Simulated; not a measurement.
# What each rung costs, and what it gives

The pair of C₂H₂ (SMILES C#C, atoms 1–4) and SO₂ (SMILES O=S=O, atoms 5–7), both closed shells, in one local arrangement (a lower one may exist), relaxed at PBE0-D4/def2-TZVP:

| atom | x (Å) | y (Å) | z (Å) |
| --- | --- | --- | --- |
| C1 | 0.2867 | -0.4250 | -1.4468 |
| C2 | -0.2738 | 0.6312 | -1.3691 |
| H3 | 0.7779 | -1.3681 | -1.5140 |
| H4 | -0.7792 | 1.5665 | -1.2981 |
| O5 | -0.7808 | 0.8400 | 2.0205 |
| S6 | 0.4076 | 0.0908 | 1.7411 |
| O7 | 0.3614 | -1.3354 | 1.8665 |

Interaction energies are counterpoise-corrected; the time is that of the whole pair.

Computed with an electronic-structure code (basis: as named in each row); correlated methods freeze the cores. B3LYP uses VWN-RPA correlation. Extrapolation: Hartree–Fock as exp(−7.88 √X), correlation as X^−2.97.

Times are rough, for one single point on 4 threads of a shared host (Intel Xeon Platinum 8124M).

The estimate by CCSD(T) at an estimated basis limit (MP2 extrapolated from triple and quadruple zeta, plus CCSD(T) − MP2 in triple zeta) is -10.0 kJ/mol.

```csv
method,basis,time (s),interaction energy (kJ/mol),method less estimate
HF,STO-3G,under 1,3.5,13.5
PBE-D4,STO-3G,under 1,-3.0,7.0
SPW92,def2-SVP,under 1,-17.1,-7.0
PBE-D4,def2-SVP,under 1,-12.2,-2.2
B3LYP-D4,6-31G,under 1,-13.8,-3.8
PBE0-D4,def2-SVP,under 1,-12.5,-2.5
PBE-D4,def2-TZVPPD,2,-13.3,-3.3
revPBE-D4,def2-TZVPPD,2,-13.0,-2.9
BLYP-D4,def2-TZVPPD,2,-12.3,-2.3
CCSD(T),def2-SVP,2,-0.8,9.2
wB97M-V,def2-SVP,2,-10.7,-0.6
r2SCAN-D4,def2-TZVPPD,2,-13.1,-3.1
PBE0-D4,def2-TZVPPD,2,-13.2,-3.1
B3LYP-D4,def2-TZVPPD,2,-12.7,-2.7
HSE06-D4,def2-TZVPPD,2,-13.1,-3.0
B97M-V,def2-TZVPPD,4,-11.9,-1.9
wB97X-V,def2-TZVPPD,5,-11.0,-1.0
B2PLYP,def2-TZVPPD,6,-5.2,4.8
wB97M-V,def2-TZVPPD,6,-11.4,-1.4
MP2,def2-QZVPPD,14,-10.0,0.0
CCSD(T),def2-TZVPPD,68,-7.4,2.6
```

No T1 diagnostic of these runs exceeds 0.022. The restricted Hartree–Fock reference is unstable towards an unrestricted one at one or more of these structures.
